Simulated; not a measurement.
The input, for the program:

```yaml
crystal:
  periodic: [false, false, false]
  atoms:
    - {symbol: B, position_ang: [0.000000, 0.000000, 2.286885]}
    - {symbol: N, position_ang: [0.000000, 0.000000, -0.159241]}
    - {symbol: H, position_ang: [0.000000, 0.000000, -2.127644]}
basis:
  gaussian: {orbitals: 6-31G}
magnetization: {spin_polarized: true, initial_magnetization: 1}
hamiltonian: {xc: {name: PBE}}
output: {orbitals: {seedname: orbitals}}
```

```sh
$ dft run in.yaml --threads 1 --pin off --events-out ev --progress --plain --max-ram 2393MiB
```

Log:

```
290 factors; integrals over basis functions are off by at most 1.9e-4 eV
mean field evaluation 1: about -2156.8042 eV, gradient 3.9e1 eV
mean field evaluation 2: about -1941.1668 eV, gradient 1.2e2 eV
mean field evaluation 4: about -2157.7454 eV, gradient 3.5e1 eV
mean field evaluation 8: about -2161.9172 eV, gradient 2.0e1 eV
mean field evaluation 16: about -2167.6684 eV, gradient 7.8e-1 eV
mean field evaluation 32: about -2167.7170 eV, gradient 2.0e-6 eV
mean field evaluation 64: about -2167.6393 eV, gradient 3.1e-4 eV
mean field evaluation 96: about -2167.6400 eV, gradient 8.9e-3 eV
mean field evaluation 128: about -2166.7689 eV, gradient 1.9e0 eV
mean field evaluation 160: about -2167.7081 eV, gradient 3.9e-1 eV
mean field evaluation 192: about -2167.6150 eV, gradient 9.1e-1 eV
mean field evaluation 224: about -2167.7170 eV, gradient 2.0e-6 eV
mean field -2167.71695212 eV, -79.6621286590 hartree, gradient 2.0e-6 eV, S^2 1.882546; 18 other end points of the search recorded, 0 dependent functions left out
reference -2167.71698011 eV, -79.6621296878 hartree; 7, 6 occupied and 13, 14 virtual orbitals, 290 factors
Total energy: -2167.71698011 eV, -79.6621296878 hartree
```

Ran on 1 thread of Arm Neoverse V2, shared host: 3.2 s wall, 0.16 GiB peak host memory.
